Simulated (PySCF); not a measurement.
A run for PySCF: U-HF/6-31G* on AlCl, a point of a bond scan (R = 2.592 Å).

```python
from pyscf import gto, scf, dft, mp
from pyscf.data.elements import chemcore

mol = gto.M(
    atom='''
    Al   -0.00000000   -0.00000000   -1.22410432
    Cl    0.00000000    0.00000000    1.36811660
    ''',
    basis='6-31g*',
    cart=True,
    charge=0, spin=0, verbose=3, max_memory=1800)
mf = scf.UHF(mol)
mf.conv_tol = 1e-8
mf.max_cycle = 100
mf.init_guess_breaksym = True
mf.kernel()
if not mf.converged:
    mf = mf.newton().run(mf.mo_coeff, mf.mo_occ)
for _ in range(4):
    mo, _, stable, _ = mf.stability(return_status=True)
    if stable:
        break
    mf.kernel(mf.make_rdm1(mo, mf.mo_occ))
```

**Question.** Give the final energy of this run.

**Answer.** -701.4249 hartree.
